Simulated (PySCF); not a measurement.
Species: 1,2,3-pentatriene, C5H6.
Bonds: C1–C2 (double), C2–C3 (double), C3–C4 (double), C4–C5. Hydrogens: H6, H7 on C1; H8 on C4; H9, H10, H11 on C5.

The same species was optimised twice, with GFN2-xTB and with PBE0-D3(BJ)/def2-SVP (PySCF), and the same property calculations (PySCF, gas phase) were run on both structures.

```csv
coordinate,GFN2-xTB,PBE0-D3(BJ)/def2-SVP,change
C1–H7 (Å),1.078,1.095,+0.017
C1–H6 (Å),1.079,1.095,+0.016
C2=C3 (Å),1.258,1.274,+0.016
C4–H8 (Å),1.084,1.099,+0.015
C5–H10 (Å),1.091,1.103,+0.012
C5–H11 (Å),1.091,1.103,+0.012
C1=C2 (Å),1.308,1.319,+0.011
C3=C4 (Å),1.311,1.322,+0.011
C5–H9 (Å),1.087,1.098,+0.011
C4–C5 (Å),1.494,1.495,+0.001
C3–C4–H8 (°),119.7,117.9,-1.8
C3–C4–C5 (°),124.1,125.1,+1.0
H10–C5–H11 (°),107.6,106.6,-1.0
C5–C4–H8 (°),116.2,117.0,+0.8
C4–C5–H10 (°),110.0,110.7,+0.7
C4–C5–H11 (°),110.0,110.7,+0.7
C4–C5–H9 (°),111.0,111.7,+0.7
C2–C3–C4 (°),178.8,179.4,+0.6
```

Rotational constants: A = 29925, B = 2252, C = 2121 MHz (GFN2-xTB) against A = 30236, B = 2197, C = 2075 MHz (PBE0-D3(BJ)/def2-SVP). Point groups within 0.08 Å: Cs and Cs.

On the GFN2-xTB structure: lowest singlet, TDDFT (eV) 4.23 [PBE0/def2-SVPD]; lowest triplet, Tamm–Dancoff (eV) 2.70 [PBE0/def2-SVPD]; isotropic polarisability (au) 72.2 [PBE0/def2-SVPD]; HOMO (eV) -6.72 [PBE0/def2-SVPD]; LUMO (eV) -1.33 [PBE0/def2-SVPD]; dipole (D) 0.76 [PBE0/def2-SVPD]; HOMO (eV) -6.72 [PBE0/pcSseg-1]; LUMO (eV) -1.31 [PBE0/pcSseg-1]; dipole (D) 0.77 [PBE0/pcSseg-1]; GIAO shielding of C1 (ppm) 89.8 [PBE0/pcSseg-1]; GIAO shielding of C2 (ppm) 1.7 [PBE0/pcSseg-1]; GIAO shielding of C3 (ppm) 9.3 [PBE0/pcSseg-1]; GIAO shielding of C4 (ppm) 68.6 [PBE0/pcSseg-1]; GIAO shielding of C5 (ppm) 162.7 [PBE0/pcSseg-1].

**Question.** What do these properties become on the PBE0-D3(BJ)/def2-SVP structure?

**Answer.** 
```
                                    property           level  on GFN2-xTB  on PBE0-D3(BJ)/def2-SVP  change
                  lowest singlet, TDDFT (eV)  PBE0/def2-SVPD         4.23                     4.15   -0.08
           lowest triplet, Tamm–Dancoff (eV)  PBE0/def2-SVPD         2.70                     2.64   -0.06
               isotropic polarisability (au)  PBE0/def2-SVPD         72.2                     74.0    +1.8
                                   HOMO (eV)  PBE0/def2-SVPD        -6.72                    -6.72    0.00
                                   LUMO (eV)  PBE0/def2-SVPD        -1.33                    -1.39   -0.06
                                  dipole (D)  PBE0/def2-SVPD         0.76                     0.77   +0.01
energy, GFN2-xTB geometry as zero (kcal/mol)  PBE0/def2-SVPD          0.0                     -0.9    -0.9
                                   HOMO (eV)   PBE0/pcSseg-1        -6.72                    -6.72    0.00
                                   LUMO (eV)   PBE0/pcSseg-1        -1.31                    -1.37   -0.06
                                  dipole (D)   PBE0/pcSseg-1         0.77                     0.78   +0.01
energy, GFN2-xTB geometry as zero (kcal/mol)   PBE0/pcSseg-1          0.0                     -0.2    -0.2
                  GIAO shielding of C1 (ppm)   PBE0/pcSseg-1         89.8                     87.2    -2.6
                  GIAO shielding of C2 (ppm)   PBE0/pcSseg-1          1.7                     -1.6    -3.3
                  GIAO shielding of C3 (ppm)   PBE0/pcSseg-1          9.3                      5.7    -3.6
                  GIAO shielding of C4 (ppm)   PBE0/pcSseg-1         68.6                     67.1    -1.5
                  GIAO shielding of C5 (ppm)   PBE0/pcSseg-1        162.7                    161.6    -1.1
```

The heavy atoms differ by 0.022 Å rms after alignment. Among all bonds C1–H6, C1–H7 and C2=C3 change most and about equally (+0.016 to +0.017 Å). Changes are differences of the printed values. Neither structure is proved a minimum here.

Wall-clock times with 11 atoms in the input: PBE0-D3(BJ)/def2-SVP geometry optimisation, 11 s; PBE0/pcSseg-1 NMR shielding (2 runs), 6.3 to 18 s each; TDDFT PBE0/def2-SVPD (2 runs), 21 to 38 s each. They ran on one thread (processor not recorded). Each time covers all that its run computed.
